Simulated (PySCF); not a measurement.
These are B3LYP-D3(BJ)/def2-TZVP // B3LYP-D3(BJ)/def2-SVP run with PySCF values and carry that method's errors. Gas-phase values, no solvent. B3LYP has the VWN-RPA correlation part, as in Gaussian. 

Reference species (SMILES): `N` (neutral, multiplicity 1).

```json
{
  "dipole_moment": "1.78 D",
  "HOMO–LUMO gap": "8.03 eV",
  "HOMO": "-7.45 eV"
}
```

After one change: the dipole moment increases by 0.44 D; the HOMO–LUMO gap decreases by 1.93 eV; the HOMO rises by 0.29 eV.

Task: Which change was made? The new species is one of these.
(A) `c1ccncc1`
(B) `CC#N`
(C) `COC`
(D) `CN(C)C`

Result: A, `c1ccncc1`
